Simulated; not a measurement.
The input (input.yaml):

```yaml
crystal:
  periodic: [false, false, false]
  atoms:
    - { symbol: B, position_ang: [0.0, 0.0, 0.0] }
    - { symbol: O, position_ang: [0.0, 0.0, 1.76] }
    - { symbol: H, position_ang: [-0.9095, -0.2814, 2.0971] }
    - { symbol: H, position_ang: [1.0305, 0.0, -0.595] }
    - { symbol: H, position_ang: [-1.0305, 0.0, -0.595] }
    - { symbol: S, position_ang: [0.0982, 2.076, 0.6906] }
    - { symbol: H, position_ang: [0.6507, 2.1151, 1.9763] }
    - { symbol: H, position_ang: [0.0529, 1.1186, 1.6867] }
basis:
  gaussian: { orbitals: def2-SVP }
hamiltonian:
  xc: b3lyp
  dispersion: d4
relax:
  f_tol: 0.15
  max_steps: 25
  restrain:
    - { distance: [0, 5], at: 3.09, k: 30.0 }
    - { distance: [7, 1], at: 2.21, k: 30.0 }
    - { distance: [0, 1], at: 1.41, k: 30.0 }
    - { distance: [7, 5], at: 1.4, k: 30.0 }
```

Launched with:

```bash
$ dft run input.yaml --threads 1 --pin off --max-ram 2048MiB --backend cpu --events-out ev --progress --plain --runs-dir out
```

Hardware: 1 thread of Intel(R) Xeon(R) Platinum 8488C (Sapphire Rapids) (shared host).

Q: Roughly how long does this run take, and how much memory?

A: 24 s, with a peak of 0.16 GiB, for 14 ionic steps.
